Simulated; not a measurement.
1T (CdI2-type) TaS₂ (undistorted form, which takes a superstructure on cooling), treated with r²SCAN+rVV10 (PAW).

Run with plane-wave cutoff 560 eV, 18×18×10 k mesh (along the axes of the cell as run), Fermi–Dirac smearing 0.05 eV, scalar-relativistic PAW data made under PBE.

Shape and atoms are relaxed at each volume.

Pressure at four volumes; x = ln(V/19.461 Å³). One pressure is withheld.

| V (Å³/atom) | x | P (GPa) |
|---|---|---|
| 18.683 | -0.0408 | 1.910 |
| 19.461 | 0.0000 | 0.004 |
| 19.851 | 0.0198 | -0.648 |
| 20.240 | 0.0392 | ? |

Task: Pass a parabola P(x) through the three rows shown, estimate the bulk modulus and its pressure derivative near zero pressure, and predict the withheld pressure.

Result: Slopes between the rows: (0.004 − (1.910))/(0.0000 − (-0.0408)) = -46.72 and (-0.648 − (0.004))/(0.0198 − (0.0000)) = -32.93 GPa. Their difference over the span 0.0606 is c = 13.79/0.0606 = 227.6 GPa, so P(x) = 1.910 + (-46.72)(x − (-0.0408)) + 227.6 (x − (-0.0408))(x − (0.0000)). At the middle row B = −dP/dx = −[-46.72 + 227.6 × 0.0408] = 37.4 GPa, and B′ = dB/dP = 2c/B = 12.2. At x = 0.0392 the parabola gives -1.114 GPa; the run gives -1.139 GPa. The Birch–Murnaghan fit to the energies at all volumes has B0 = 36.9 GPa and B′ = 11.6.

Note: the bulk modulus comes from volumes at which shape and atoms were relaxed.

Spin–orbit coupling is not included; it can open a gap where bands touch, and shift volumes and moduli.
